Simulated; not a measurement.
We consider rock-salt TiN, described by r²SCAN (plane waves, PAW).

A relaxed, unreconstructed slab of the (100) face has 12 atoms, two equal faces of 8.957 Å² each and an energy of -17356.8709 eV. A bulk cell of 4 atoms with the same orientation and in-plane k mesh has -5786.1691 eV. Energies are extrapolated to zero smearing.

Run with plane-wave cutoff 500 eV, 14×14×1 k mesh (along the axes of the cell as run), Fermi–Dirac smearing 0.05 eV, scalar-relativistic PAW data made under PBE.

Worked out: γ = (E_slab − N E_bulk per atom)/2A = [-17356.8709 − 12 × (-5786.1691/4)]/(2 × 8.957) = 0.0913 eV/Å². With 16.022 J/m² per eV/Å² this is 1.46 J/m², or 0.82 eV per surface cell and face.

Note: the run warned of electron density left in the vacuum.
